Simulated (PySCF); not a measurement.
# A rate constant, worked out

An elementary step of C2H3Cl2F, singlet (C₂H₃Cl₂F (FC(Cl)CCl) → C₂H₂Cl₂ (ClC=CCl) + HF; F–C, C–H broken or loosened, F–H formed or tightened). The start structure is the reactant molecule, and the electronic barrier above it is 2.940 eV by CCSD(T) at an estimated basis limit (MP2 extrapolated from triple and quadruple zeta, plus CCSD(T) − MP2 in triple zeta). Program: PySCF 2.14 with density fitting (its default auxiliary sets; JK sets also for MP2 and CCSD(T)). Basis: def2-TZVPP and def2-QZVPP. Cores are frozen in the correlated methods. Extrapolation: Hartree–Fock as exp(−7.88 √X), correlation as X^−2.97. Harmonic wavenumbers (analytic Hessian with the translational sum rule) at PBE0-D4/def2-TZVP (PySCF 2.14 with density fitting (its default auxiliary sets; JK sets also for MP2 and CCSD(T))), in cm⁻¹:

Start: 102, 177, 331, 388, 606, 689, 812, 910, 1007, 1127, 1226, 1290, 1324, 1368, 1455, 3088, 3101, 3163.

Saddle: 1805i, 142, 172, 222, 474, 552, 577, 729, 749, 907, 1001, 1181, 1236, 1318, 1426, 1712, 3187, 3237.

Work out the transition-state-theory rate constant at 700 K from these numbers alone (harmonic vibrations; rotation, path degeneracy and anharmonicity left out), and the Wigner tunnelling factor. Use 1 cm⁻¹ = 1.2398 × 10⁻⁴ eV and k_B = 8.617 × 10⁻⁵ eV/K.

Zero-point energies, half the sums: start 22164/2 cm⁻¹ = 1.3740 eV; saddle, real modes only, 18822/2 cm⁻¹ = 1.1668 eV.
Barrier with zero-point energy: 2.940 + 1.1668 − 1.3740 = 2.7328 eV.
k_BT = 0.06032 eV, so the barrier is 45.30 k_BT.
Vibrational partition functions from the zero-point level, ln q = −Σ ln(1 − exp(−hν/k_BT)): start 5.733, saddle 5.946.
k = (k_BT/h) exp(ln q‡ − ln q) exp(−E0/k_BT), with log₁₀(k_BT/h in s⁻¹) = 13.16: log₁₀ k = 13.16 + (0.213 − 45.30)/2.3026 = -6.42, so k ≈ 4 × 10^(-7) s⁻¹.
Wigner factor: 1 + (hν‡/k_BT)²/24 = 1 + (3.71)²/24 = 1.57. A change of 1 kcal/mol (0.043 eV) in the barrier would change k by a factor of 2.1 at this temperature.

The T1 diagnostic stays at or below 0.019.

For scale, one of the runs: CCSD(T)/def2-TZVPP, 219 basis functions, launched by `OMP_NUM_THREADS=4 python run.py`. Hardware: 4 CPU threads of an Arm Neoverse V2, shared host. Wall time 14 min; peak host memory 4 GiB.
